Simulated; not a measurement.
# Relaxing Na2BiO3

Method: DFT PBE, scalar-relativistic, plane waves, PAW. Cutoff 420 eV, Γ-centred k mesh, Gaussian smearing, no spin polarisation in the final step.

Na2BiO3 was placed on the sites of a reported CsAu3S2 cell (P-3m1, No. 164), with Bi in place of Cs, Na in place of S, O in place of Au, at a guessed volume.

```xyz
6
Lattice="4.9497 0.0000 0.0000 -2.4749 4.2866 0.0000 0.0000 0.0000 4.0608" Properties=species:S:1:pos:R:3 pbc="T T T"
Na    2.4749    1.4289    1.1898
Na    0.0000    2.8577    2.8710
Bi    0.0000    0.0000    2.0304
O     2.4749    0.0000    0.0000
O    -1.2374    2.1433    0.0000
O     1.2374    2.1433    0.0000
```

Steps on the 6×6×4 mesh (6 atoms). 10 of 10 steps are shown, and the free energy counts from the last. Trial steps that were taken back and renewals of the plane-wave basis can be among the rows.

```csv
step,ΔF (meV/atom),V (Å³/atom),P (GPa),largest force component (eV/Å)
1,879.7,14.36,20.11,5.616
2,586.0,14.61,11.36,4.050
3,335.6,14.57,4.56,2.777
4,161.7,14.17,1.50,1.993
5,47.9,13.59,1.39,1.199
6,13.7,13.77,-0.74,0.018
7,12.5,13.63,0.03,0.000
8,1.5,13.63,1.05,0.000
9,0.6,13.81,0.19,0.000
10,0.0,13.81,0.26,0.000
```

A final relaxation ran on a 12×12×12 mesh. The relaxed crystal, P6/mmm (No. 191):

Space group P6/mmm (No. 191). a = 5.486 Å, b = 5.486 Å, c = 3.202 Å, α = 90.00°, β = 90.00°, γ = 120.00°
```
atom site symmetry x y z
  Na    2d      -6m2  0.6667  0.3333  0.5000
  Bi    1b     6/mmm  0.0000  0.0000  0.5000
   O    3f mmm  0.5000  0.0000  0.0000
```

```yaml
Volume_per_atom: 13.91 Å³
Density: 6.03 g/cm³
Energy_over_the_elements: -0.19 eV/atom
Gap_on_the_12×12×12_mesh: 0 eV (a metal)
```

The zero of energy is the elements' standard structures at the same level (O₂ as a molecule); no fitted shifts are applied.

The final run used a 12×12×12 mesh on its 6-atom cell and 0.10 eV smearing. For metals, differences of a few meV/atom aren't resolved. Spin–orbit coupling is left out.

Symmetry constrained the relaxation, so the result can be a saddle point.

Cost: 4 runs of about 3.2 core-minutes in all, on Arm Neoverse V1 (shared hosts).